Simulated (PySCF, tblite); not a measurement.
# C₂H₃NS: bond homolysis, EPR parameters, part 3 of 3

tblite 0.8.0 and PySCF 2.14.0. Atoms count from 0.

## (30) Harmonic vibrations (C2H2NS radical, N#CC[S]): PBE0-D3(BJ)/def2-SVP

Job settings and geometry (Å):

```
{"job": {"xc": "PBE0", "basis": "def2-SVP", "d3": "d3bj", "grid": 2, "kind": "hessian"}, "charge": 0, "multiplicity": 2}
N      1.977254    -1.196465    -0.090452
C      1.112224    -0.429336    -0.049125
C      0.018004     0.530640    -0.000274
S     -1.552868    -0.059261    -0.651557
H      0.296200     1.444633    -0.553945
H     -0.147274     0.856041     1.042045
```

Log:

```text
coarse grid: 6104 points
cycle   1  E = -529.6710733976  dE =  3.658e-01  |g| = 2.977e-01  |ddm| = 2.034e+00
cycle   2  E = -529.4862951281  dE =  1.848e-01  |g| = 7.077e-01  |ddm| = 9.515e-01
cycle   3  E = -529.7210719462  dE = -2.348e-01  |g| = 2.851e-02  |ddm| = 5.697e-01
cycle   4  E = -529.7215435994  dE = -4.717e-04  |g| = 1.569e-02  |ddm| = 1.149e-01
cycle   5  E = -529.7216819657  dE = -1.384e-04  |g| = 5.031e-03  |ddm| = 3.374e-02
cycle   6  E = -529.7216955387  dE = -1.357e-05  |g| = 1.608e-03  |ddm| = 7.134e-03
cycle   7  E = -529.7216973474  dE = -1.809e-06  |g| = 3.640e-04  |ddm| = 2.425e-03
final grid: 55904 points
cycle   8  E = -529.7738093861  dE = -8.183e-06  |g| = 3.871e-03  |ddm| = 1.734e-02
cycle   9  E = -529.7738062669  dE =  3.119e-06  |g| = 4.565e-03  |ddm| = 1.146e-02
cycle  10  E = -529.7738176911  dE = -1.142e-05  |g| = 4.262e-04  |ddm| = 6.780e-03
cycle  11  E = -529.7738177616  dE = -7.057e-08  |g| = 2.100e-04  |ddm| = 4.532e-04
cycle  12  E = -529.7738177823  dE = -2.068e-08  |g| = 8.105e-05  |ddm| = 2.163e-04
cycle  13  E = -529.7738177890  dE = -6.703e-09  |g| = 2.695e-05  |ddm| = 1.298e-04
cycle  14  E = -529.7738177914  dE = -2.332e-09  |g| = 1.330e-05  |ddm| = 9.290e-05
cycle  15  E = -529.7738177922  dE = -8.121e-10  |g| = 4.378e-06  |ddm| = 7.090e-05
cycle  16  E = -529.7738177922  dE = -8.004e-11  |g| = 1.796e-06  |ddm| = 2.383e-05
converged SCF energy = -529.7738177922

mode    cm-1
  1     191.8
  2     360.2
  3     515.3
  4     591.9
  5     744.4
  6     975.7
  7    1146.6
  8    1228.3
  9    1376.4
 10    2414.0
 11    3058.7
 12    3106.1
ZPE 93.964  H(298)-E 107.770  G(298)-E 20.763 kJ/mol  S 291.82 J/(mol K)
```

Wall time 52 s (1 thread of Arm Neoverse V1, shared host); peak memory 1.1 GiB.

Zero-point energy 93.96 kJ/mol (xTB gave 92.02).

## (31) Single point (C₂H₂NS radical, N#CC[S]): M06-2X/def2-TZVP

Geometry: PBE0-D3(BJ)/def2-SVP.

Job settings and geometry (Å):

```
{"job": {"kind": "sp", "xc": "M06-2X", "basis": "def2-TZVP", "grid": 3}, "charge": 0, "multiplicity": 2}
N      1.977254    -1.196465    -0.090452
C      1.112224    -0.429336    -0.049125
C      0.018004     0.530640    -0.000274
S     -1.552868    -0.059261    -0.651557
H      0.296200     1.444633    -0.553945
H     -0.147274     0.856041     1.042045
```

Log:

```text
coarse grid: 26744 points
cycle   1  E = -530.2077236796  dE =  4.684e-01  |g| = 3.429e-01  |ddm| = 1.468e+00
cycle   2  E = -530.1017127176  dE =  1.060e-01  |g| = 6.379e-01  |ddm| = 6.755e-01
cycle   3  E = -530.2792170481  dE = -1.775e-01  |g| = 3.922e-02  |ddm| = 4.070e-01
cycle   4  E = -530.2802586024  dE = -1.042e-03  |g| = 2.850e-02  |ddm| = 8.442e-02
cycle   5  E = -530.2807338508  dE = -4.752e-04  |g| = 6.190e-03  |ddm| = 2.710e-02
cycle   6  E = -530.2807823222  dE = -4.847e-05  |g| = 1.839e-03  |ddm| = 1.037e-02
cycle   7  E = -530.2807868891  dE = -4.567e-06  |g| = 6.459e-04  |ddm| = 4.285e-03
final grid: 80640 points
cycle   8  E = -530.2807802024  dE = -6.471e-06  |g| = 6.937e-04  |ddm| = 1.185e-02
cycle   9  E = -530.2807803264  dE = -1.239e-07  |g| = 7.176e-04  |ddm| = 1.572e-03
cycle  10  E = -530.2807805271  dE = -2.007e-07  |g| = 2.648e-04  |ddm| = 5.671e-04
cycle  11  E = -530.2807805640  dE = -3.690e-08  |g| = 1.244e-04  |ddm| = 3.050e-04
cycle  12  E = -530.2807805775  dE = -1.351e-08  |g| = 4.392e-05  |ddm| = 1.407e-04
cycle  13  E = -530.2807805827  dE = -5.219e-09  |g| = 2.638e-05  |ddm| = 1.022e-04
converged SCF energy = -530.2807805827
```

It took 14 s on 1 thread of Arm Neoverse V1, shared host; peak memory 0.55 GiB.

## (32) Relaxing the molecule with GFN2-xTB

This step treats C2H2NS radical, labelled `N#C[CH]S` (the label fixes atoms and charge, not where charge and spin sit).

Job settings and geometry (Å):

```
{"job": {"kind": "relax", "xc": "GFN2-xTB", "basis": "xTB"}, "charge": 0, "multiplicity": 2}
N      2.015100    -1.160700    -0.071300
C      1.115400    -0.386700    -0.057500
C      0.025100     0.525000     0.029500
S     -1.533500    -0.115700    -0.711900
H     -0.152900     0.853000     1.077300
H     -1.699500    -1.126200     0.200200
```

Log:

```text
step      E/eV     max force
  0    -308.19801    3.634
  1    -308.24591    6.918
  2    -308.46766    1.391
  3    -308.51780    0.918
  4    -308.56701    0.665
  5    -308.59156    0.602
  6    -308.62626    0.519
  7    -308.64389    0.521
  8    -308.68838    0.913
  9    -308.72923    1.118
 10    -308.78175    1.476
 11    -308.84607    1.003
 12    -308.87879    0.632
 13    -308.89998    0.757
 14    -308.91825    1.190
 15    -308.97021    1.955
 16    -309.00193    0.712
 17    -309.03429    0.940
 18    -309.06300    1.795
 19    -309.10159    1.830
 20    -309.15004    0.653
 21    -309.16393    0.455
 22    -309.16692    0.206
 23    -309.16968    0.172
 24    -309.17196    0.235
 25    -309.17679    0.401
 26    -309.18094    0.462
 27    -309.18378    0.265
 28    -309.18469    0.134
 29    -309.18563    0.107
 30    -309.18647    0.070
 31    -309.18679    0.068
 32    -309.18689    0.028
 33    -309.18694    0.028
 34    -309.18697    0.028
 35    -309.18700    0.021
 36    -309.18702    0.020
 37    -309.18703    0.014
 38    -309.18705    0.015
 39    -309.18706    0.014
 40    -309.18706    0.007
```

Step by step: (not every step is listed)

| step | energy from step 0 (eV) | largest force (eV/Å) |
| --- | --- | --- |
| 0 | 0.0000 | 3.6345 |
| 1 | -0.0479 | 6.9177 |
| 2 | -0.2697 | 1.3911 |
| 3 | -0.3198 | 0.9178 |
| 4 | -0.3690 | 0.6651 |
| 5 | -0.3936 | 0.6024 |
| 6 | -0.4282 | 0.5188 |
| 7 | -0.4459 | 0.5209 |
| 8 | -0.4904 | 0.9131 |
| 10 | -0.5837 | 1.4759 |
| 12 | -0.6808 | 0.6317 |
| 14 | -0.7202 | 1.1895 |
| 16 | -0.8039 | 0.7116 |
| 18 | -0.8650 | 1.7948 |
| 20 | -0.9520 | 0.6530 |
| 22 | -0.9689 | 0.2059 |
| 24 | -0.9740 | 0.2347 |
| 26 | -0.9829 | 0.4617 |
| 28 | -0.9867 | 0.1341 |
| 30 | -0.9885 | 0.0696 |
| 32 | -0.9889 | 0.0276 |
| 34 | -0.9890 | 0.0281 |
| 35 | -0.9890 | 0.0212 |
| 36 | -0.9890 | 0.0204 |
| 37 | -0.9890 | 0.0142 |
| 38 | -0.9890 | 0.0146 |
| 39 | -0.9890 | 0.0140 |
| 40 | -0.9890 | 0.0068 |

Close pairs (by a distance rule), those that changed most:

| bond | before (Å) | after (Å) | change (Å) |
| --- | --- | --- | --- |
| C2–S3 | 1.841 | 1.728 | -0.113 |
| C1–C2 | 1.424 | 1.367 | -0.057 |
| C2–H4 | 1.112 | 1.075 | -0.037 |
| S3–H5 | 1.371 | 1.338 | -0.034 |
| N0–C1 | 1.187 | 1.158 | -0.029 |

The next job starts from the end point, and lists it.

## (33) Harmonic vibrations with GFN2-xTB

Job settings and geometry (Å):

```
{"job": {"kind": "ir", "xc": "GFN2-xTB", "basis": "xTB"}, "charge": 0, "multiplicity": 2}
N      2.378757    -0.640528    -0.297763
C      1.277506    -0.381281    -0.050724
C     -0.015910    -0.061891     0.254273
S     -1.338732    -0.828906    -0.550186
H     -0.227259     0.677214     1.005414
H     -2.304627    -0.175798     0.105238
```

Log:

```text
mode    cm-1     km/mol
  1     177.0      3.09
  2     230.0     18.62
  3     395.4      0.23
  4     474.8     35.56
  5     495.7      4.30
  6     792.5      0.49
  7     897.6     12.87
  8    1098.2      3.00
  9    1246.1      4.93
 10    2251.6     93.59
 11    2388.5     93.73
 12    3112.0      0.56
ZPE 81.103  H(298)-E 96.459  G(298)-E 7.122 kJ/mol  S 299.64 J/(mol K)
```

The strongest bands and the atoms that carry them (share of the mass-weighted mode):

| cm⁻¹ | km/mol | atoms |
| --- | --- | --- |
| 177 | 3.1 | N0 41 %, S3 25 %, C2 19 %, C1 11 % |
| 230 | 18.6 | H5 85 % |
| 475 | 35.6 | C2 36 %, C1 31 %, H4 27 % |
| 496 | 4.3 | C1 67 %, S3 17 %, N0 12 % |
| 898 | 12.9 | H5 62 %, C2 20 %, S3 14 % |
| 1246 | 4.9 | C2 66 %, H4 16 %, N0 13 % |
| 2252 | 93.6 | C1 61 %, N0 37 % |
| 2388 | 93.7 | H5 97 % |

## (34) Geometry optimisation at PBE0-D3(BJ)/def2-SVP

This step treats C2H2NS radical, labelled `N#C[CH]S` (the label fixes atoms and charge, not where charge and spin sit).

Settings changed since step 33:

```diff
@@ -1,2 +1,2 @@
-{"job": {"kind": "ir", "xc": "GFN2-xTB", "basis": "xTB"}, "charge": 0, "multiplicity": 2}
+{"job": {"xc": "PBE0", "basis": "def2-SVP", "d3": "d3bj", "grid": 1, "kind": "geom"}, "charge": 0, "multiplicity": 2}
 N      2.378757    -0.640528    -0.297763
```

Log:

```text
step   0  E = -529.77384449  max force = 0.028158
step   1  E = -529.77494475  max force = 0.002444
step   2  E = -529.77495998  max force = 0.000374
step   3  E = -529.77496090  max force = 0.000067
optimisation converged
```

It took 8.1 s on 1 thread of Arm Neoverse V1, shared host.

Relaxation path:

| step | energy from step 0 (eV) | largest force component (eV/Å) |
| --- | --- | --- |
| 0 | 0.0000 | 1.4479 |
| 1 | -0.0299 | 0.1257 |
| 2 | -0.0304 | 0.0192 |
| 3 | -0.0304 | 0.0034 |

Close pairs (by a distance rule), those that changed most:

| bond | before (Å) | after (Å) | change (Å) |
| --- | --- | --- | --- |
| C1–C2 | 1.367 | 1.391 | +0.024 |
| C2–H4 | 1.075 | 1.092 | +0.017 |
| S3–H5 | 1.338 | 1.350 | +0.012 |
| N0–C1 | 1.158 | 1.170 | +0.012 |
| C2–S3 | 1.728 | 1.728 | -0.000 |

The end geometry stands in the next job.

| at the end point | value |
| --- | --- |
| point group (found at 0.08 Å tolerance) | Cs |
| rotational constants (GHz, main isotopes) | 35.413, 3.069, 2.825 |
| dipole moment (D) | 4.64 |
| ⟨S²⟩ | 0.765 |

## (35) Harmonic vibrations (C₂H₂NS radical, N#C[CH]S): PBE0-D3(BJ)/def2-SVP

Job settings and geometry (Å):

```
{"job": {"xc": "PBE0", "basis": "def2-SVP", "d3": "d3bj", "grid": 2, "kind": "hessian"}, "charge": 0, "multiplicity": 2}
N      2.396301    -0.648647    -0.316076
C      1.288874    -0.378071    -0.054355
C     -0.027223    -0.055605     0.257872
S     -1.337708    -0.842545    -0.547001
H     -0.230560     0.699960     1.019111
H     -2.320566    -0.187283     0.105637
```

Log:

```text
coarse grid: 6104 points
cycle   1  E = -529.6697253619  dE =  4.681e-01  |g| = 2.870e-01  |ddm| = 2.106e+00
cycle   2  E = -529.4830378134  dE =  1.867e-01  |g| = 6.821e-01  |ddm| = 9.283e-01
cycle   3  E = -529.7203827102  dE = -2.373e-01  |g| = 4.914e-02  |ddm| = 6.121e-01
cycle   4  E = -529.7217447390  dE = -1.362e-03  |g| = 2.891e-02  |ddm| = 1.193e-01
cycle   5  E = -529.7223696197  dE = -6.249e-04  |g| = 1.008e-02  |ddm| = 4.243e-02
cycle   6  E = -529.7224651411  dE = -9.552e-05  |g| = 4.518e-03  |ddm| = 2.192e-02
cycle   7  E = -529.7225017334  dE = -3.659e-05  |g| = 2.120e-03  |ddm| = 1.126e-02
cycle   8  E = -529.7225107470  dE = -9.014e-06  |g| = 1.001e-03  |ddm| = 5.431e-03
final grid: 55904 points
cycle   9  E = -529.7749511739  dE = -8.242e-06  |g| = 3.604e-03  |ddm| = 1.551e-02
cycle  10  E = -529.7749465831  dE =  4.591e-06  |g| = 4.730e-03  |ddm| = 9.656e-03
cycle  11  E = -529.7749593830  dE = -1.280e-05  |g| = 4.916e-04  |ddm| = 5.970e-03
cycle  12  E = -529.7749595851  dE = -2.021e-07  |g| = 3.677e-04  |ddm| = 6.713e-04
cycle  13  E = -529.7749597557  dE = -1.706e-07  |g| = 2.731e-04  |ddm| = 6.556e-04
cycle  14  E = -529.7749598838  dE = -1.282e-07  |g| = 9.240e-05  |ddm| = 8.037e-04
cycle  15  E = -529.7749598965  dE = -1.268e-08  |g| = 2.574e-05  |ddm| = 2.498e-04
cycle  16  E = -529.7749598976  dE = -1.023e-09  |g| = 7.786e-06  |ddm| = 7.956e-05
cycle  17  E = -529.7749598976  dE = -8.049e-11  |g| = 2.291e-06  |ddm| = 2.371e-05
converged SCF energy = -529.7749598976

mode    cm-1
  1     187.8
  2     228.7
  3     407.2
  4     517.9
  5     534.9
  6     800.5
  7     977.1
  8    1114.6
  9    1311.8
 10    2246.4
 11    2728.5
 12    3243.7
ZPE 85.528  H(298)-E 100.599  G(298)-E 11.688 kJ/mol  S 298.21 J/(mol K)
```

Wall time 53 s (1 thread of Arm Neoverse V1, shared host); peak memory 1.1 GiB.

Zero-point energy 85.53 kJ/mol (xTB gave 81.10).

## (36) Single point (C2H2NS radical, N#C[CH]S): M06-2X/def2-TZVP

Geometry: PBE0-D3(BJ)/def2-SVP.

Job settings and geometry (Å):

```
{"job": {"kind": "sp", "xc": "M06-2X", "basis": "def2-TZVP", "grid": 3}, "charge": 0, "multiplicity": 2}
N      2.396301    -0.648647    -0.316076
C      1.288874    -0.378071    -0.054355
C     -0.027223    -0.055605     0.257872
S     -1.337708    -0.842545    -0.547001
H     -0.230560     0.699960     1.019111
H     -2.320566    -0.187283     0.105637
```

Log:

```text
coarse grid: 26744 points
cycle   1  E = -530.2152825413  dE =  5.713e-01  |g| = 3.163e-01  |ddm| = 1.569e+00
cycle   2  E = -530.1159895168  dE =  9.929e-02  |g| = 5.948e-01  |ddm| = 8.125e-01
cycle   3  E = -530.2771685509  dE = -1.612e-01  |g| = 3.570e-02  |ddm| = 5.105e-01
cycle   4  E = -530.2781141892  dE = -9.456e-04  |g| = 2.173e-02  |ddm| = 8.032e-02
cycle   5  E = -530.2784583440  dE = -3.442e-04  |g| = 6.475e-03  |ddm| = 2.611e-02
cycle   6  E = -530.2785306908  dE = -7.235e-05  |g| = 3.132e-03  |ddm| = 1.377e-02
cycle   7  E = -530.2785540524  dE = -2.336e-05  |g| = 1.568e-03  |ddm| = 7.411e-03
cycle   8  E = -530.2785604437  dE = -6.391e-06  |g| = 6.860e-04  |ddm| = 4.468e-03
final grid: 80640 points
cycle   9  E = -530.2785126893  dE = -6.790e-06  |g| = 1.063e-03  |ddm| = 9.799e-03
cycle  10  E = -530.2785132842  dE = -5.949e-07  |g| = 5.862e-04  |ddm| = 1.609e-03
cycle  11  E = -530.2785135060  dE = -2.218e-07  |g| = 2.101e-04  |ddm| = 6.932e-04
cycle  12  E = -530.2785136155  dE = -1.095e-07  |g| = 1.116e-04  |ddm| = 4.817e-04
cycle  13  E = -530.2785136552  dE = -3.974e-08  |g| = 7.742e-05  |ddm| = 3.215e-04
cycle  14  E = -530.2785136640  dE = -8.760e-09  |g| = 5.367e-05  |ddm| = 1.515e-04
converged SCF energy = -530.2785136640
```

Wall time 14 s (1 thread of Arm Neoverse V1, shared host); peak memory 0.55 GiB.

## (37) Bond homolysis: M06-2X/def2-TZVP

This step combines the energies above: geometries from PBE0-D3(BJ)/def2-SVP, zero-point and thermal terms from PBE0-D3(BJ)/def2-SVP.

Job settings and geometry (Å):

```
{"job": {"kind": "bd", "cap": 8, "geom": {"xc": "PBE0", "basis": "def2-SVP", "d3": "d3bj", "grid": 1}, "hess": 1, "level": {"xc": "M06-2X", "basis": "def2-TZVP", "grid": 3}}, "charge": 0, "multiplicity": 1}
N      1.998884    -1.154557    -0.066027
C      1.126168    -0.395317    -0.034519
C      0.007622     0.532630     0.026289
S     -1.531011    -0.130290    -0.691291
H      0.246212     1.430898    -0.563268
H     -0.149661     0.856880     1.065939
H     -1.688513    -1.124517     0.209010
```

Output (the driver's rows laid out field by field):

```text
homolysis bond by bond, M06-2X/def2-TZVP // PBE0-D3(BJ)/def2-SVP

row 1
  atoms                   2 3
  elements                C S
  length                  1.8226
  fragments               formula C2H2N, charge 0, multiplicity 2, smiles [CH2]C#N, kept yes, pieces 1, point_group C2v, largest_spin C 0.871; formula HS, charge 0, multiplicity 2, smiles [SH], kept yes, pieces 1, point_group Cinfv, largest_spin S 1.024
  electronic              289.48
  zero_kelvin             267.2
  enthalpy                272.91
  free_energy             227.46

row 2
  atoms                   1 2
  elements                C C
  length                  1.4546
  fragments               formula CN, charge 0, multiplicity 2, smiles [C]#N, kept yes, pieces 1, point_group Cinfv, largest_spin C 1.005; formula CH3S, charge 0, multiplicity 2, smiles [CH2]S, kept yes, pieces 1, point_group C1, largest_spin C 0.897
  electronic              504.14
  zero_kelvin             480.53
  enthalpy                486.93
  free_energy             436.44

row 3
  atoms                   3 6
  elements                S H
  length                  1.3505
  fragments               formula C2H2NS, charge 0, multiplicity 2, smiles N#CC[S], kept yes, pieces 1, point_group Cs, largest_spin S 0.985; formula H, charge 0, multiplicity 2, smiles [H], kept yes, pieces 1
  electronic              381.97
  zero_kelvin             355.79
  enthalpy                360.78
  free_energy             327.26

row 4
  atoms                   2 4
  elements                C H
  length                  1.1006
  fragments               formula C2H2NS, charge 0, multiplicity 2, smiles N#C[CH]S, kept yes, pieces 1, point_group Cs, largest_spin C 0.67; formula H, charge 0, multiplicity 2, smiles [H], kept yes, pieces 1
  electronic              387.92
  zero_kelvin             353.3
  enthalpy                359.56
  free_energy             324.14
```

It took 4.5 min on 1 thread of Arm Neoverse V1, shared host; peak memory 0.55 GiB.

Some single points behind these values are not shown above.

Dissociation energies (kJ/mol, gas phase, 298 K for the thermal columns):

| bond | fragments | electronic | enthalpy | free energy |
| --- | --- | --- | --- | --- |
| C2–S3 | [CH2]C#N + [SH] | 289.5 | 272.9 | 227.5 |
| C1–C2 | [C]#N + [CH2]S | 504.1 | 486.9 | 436.4 |
| S3–H6 | N#CC[S] + [H] | 382.0 | 360.8 | 327.3 |
| C2–H4 | N#C[CH]S + [H] | 387.9 | 359.6 | 324.1 |

## (38) EPR parameters (C2H2N radical): UKS B3LYP, pcH-1 on C H N

Job settings and geometry (Å):

```
{"job": {"kind": "epr", "basis": "pcH-1"}, "charge": 0, "multiplicity": 2}
N      1.952322    -1.231597    -0.121331
C      1.183752    -0.354450    -0.003965
C      0.276181     0.680857     0.135934
H      0.129020     1.394192    -0.677270
H     -0.294791     0.786526     1.060427
```

Level: UKS B3LYP, pcH-1 on C H N, non-relativistic, mean-field spin-orbit, GIAO.

Log:

```text
UKS, coarse grid
  cycle   1  E = -132.06892909  |g| = 2.53e-01
  cycle   2  E = -131.90519439  |g| = 6.43e-01
  cycle   3  E = -132.10490331  |g| = 3.85e-02
  cycle   4  E = -132.10575729  |g| = 2.08e-02
  cycle   5  E = -132.10605216  |g| = 4.76e-03
  cycle   6  E = -132.10609638  |g| = 2.93e-03
  cycle   7  E = -132.10610568  |g| = 1.42e-03
  cycle   8  E = -132.10610847  |g| = 3.90e-04
UKS, final grid
  cycle   1  E = -132.10610483  |g| = 2.29e-04
  cycle   2  E = -132.10610494  |g| = 2.18e-04
  cycle   3  E = -132.10610497  |g| = 1.59e-04
  cycle   4  E = -132.10610501  |g| = 1.34e-04
  cycle   5  E = -132.10610502  |g| = 1.73e-05
  cycle   6  E = -132.10610502  |g| = 5.61e-06
internal stability: stable
E = -132.10610502 Eh   <S^2> = 0.7674 (exact 0.7500)
g shifts (ppm)      1          2          3
  rmc          -168       -168       -168
  gc             -2         42         33
  oz_so          85       1243       1324
  total         -85       1117       1189
hyperfine (MHz)  atom isotope    a_iso     a_fc   dipolar eigenvalues
    0   14N       9.75       9.75    -20.03    -15.04     35.07
    1   13C     -63.05     -63.05    -22.51     -1.48     23.99
    2   13C      77.55      77.55    -68.84    -68.11    136.95
    3    1H     -59.28     -59.28    -30.91     -2.08     32.99
    4    1H     -59.27     -59.27    -30.91     -2.08     32.98
```

Run time: 9.2 s. Hardware: 1 thread of Arm Neoverse V1, shared host.

Principal g values 2.00223, 2.00344, 2.00351; g(iso) = 2.00306, against 2.00232 for a free electron.

Mean a(iso) over the nuclei that a row names, and the largest dipolar term of the row (other rows stand at the frozen geometry):

| nuclei | isotope | a(iso) (MHz) | a(iso) (G, at g = 2.0023) | largest dipolar term (MHz) |
| --- | --- | --- | --- | --- |
| C2 | 13C | 77.5 | 27.7 | 136.9 |
| C1 | 13C | -63.0 | -22.5 | 24.0 |
| H3, H4 | 1H | -59.3 | -21.2 | 33.0 |
| N0 | 14N | 9.7 | 3.5 | 35.1 |

Mulliken spin populations:

| atom | value (e) |
| --- | --- |
| N0 | 0.42 |
| C1 | -0.23 |
| C2 | 0.89 |
| H3 | -0.04 |
| H4 | -0.04 |

In first order the couplings over 0.8 MHz of 1H, 14N give 9 distinct lines over 49.3 G, if the averaged nuclei exchange fast.

## (39) Spectra of the species

Job settings and geometry (Å):

```
{"job": {"kind": "bd", "cap": 8, "geom": {"xc": "PBE0", "basis": "def2-SVP", "d3": "d3bj", "grid": 1}, "hess": 1, "level": {"xc": "M06-2X", "basis": "def2-TZVP", "grid": 3}, "spectra": true}, "charge": 0, "multiplicity": 1}
N      1.998884    -1.154557    -0.066027
C      1.126168    -0.395317    -0.034519
C      0.007622     0.532630     0.026289
S     -1.531011    -0.130290    -0.691291
H      0.246212     1.430898    -0.563268
H     -0.149661     0.856880     1.065939
H     -1.688513    -1.124517     0.209010
```

Log:

```text
epr [CH2]C#N +0: UKS B3LYP, pcH-1 on C H N, non-relativistic, mean-field spin-orbit, GIAO
```

It took 9.2 s on 1 thread of Arm Neoverse V1, shared host.

This step only lists the spectra that were run on the species above.

## (40) What came out

This closing draws on all 3 parts.

| quantity | value |
| --- | --- |
| strongest single infrared mode (GFN2-xTB) | 2406 cm⁻¹, 173 km/mol |
| zero-point energy (GFN2-xTB) | 27.2 kcal/mol |
| point group | C1 |
| rotational constants (main isotopes) | 23.15, 3.09, 2.82 GHz |
| bond enthalpy (ΔH), C2–S3 (M06-2X/def2-TZVP) | 272.9 kJ/mol |
| bond enthalpy (ΔH), C1–C2 (M06-2X/def2-TZVP) | 486.9 kJ/mol |
| bond enthalpy (ΔH), S3–H6 (M06-2X/def2-TZVP) | 360.8 kJ/mol |
| bond enthalpy (ΔH), C2–H4 (M06-2X/def2-TZVP) | 359.6 kJ/mol |

All 15 modes are real, so the xTB geometry is a minimum. The strongest single mode, at 2406 cm⁻¹, moves mainly C1 and N0. Unscaled tight-binding wavenumbers are off by several per cent, some by more. Its intensities can rank the bands wrongly. Over 4 steps the energy fell by 0.049 eV; of the close pairs, C1–C2 changed most, 1.434 to 1.455 Å (PBE0/def2-SVP). At M06-2X/def2-TZVP the bond enthalpy (ΔH) runs from 272.9 kJ/mol (C2–S3) to 486.9 kJ/mol (C1–C2).
